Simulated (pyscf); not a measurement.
Structures and frequencies: ωB97X-D3(BJ)/def2-SVP in PySCF.

### Question
PBE/def2-TZVP puts the barrier of [Cl–Ga–Cl]• + CH₄ -> HCl + [H₃C–Ga–Cl]• (four-centre exchange; doublet surface; Cl–Ga, C–H broken, Cl–H, C–Ga formed) at 1.69 eV and the reaction energy at +1.38 eV, from the separated reactants. What do r²SCAN/def2-TZVP, B3LYP-D3(BJ)/def2-TZVP, ωB97M-D3(BJ)/def2-TZVP give on the same structures?

### Answer
r²SCAN: ΔE‡ = 1.73 eV, ΔE = +1.44 eV; B3LYP-D3(BJ): ΔE‡ = 1.95 eV, ΔE = +1.43 eV; ωB97M-D3(BJ): ΔE‡ = 1.95 eV, ΔE = +1.38 eV. PBE's barrier lies under all of them, by 0.04 to 0.26 eV. Its reaction energy matches one of them and lies within 0.06 eV of the others. On the product side the descent ends in a complex (not fully relaxed), 0.30 eV under the separated species and 0.80 eV under the saddle at ωB97X-D3(BJ)/def2-TZVP. One saddle was located; it need not be the lowest between these sides. Elements up to Kr have no core potential and no relativistic terms here.
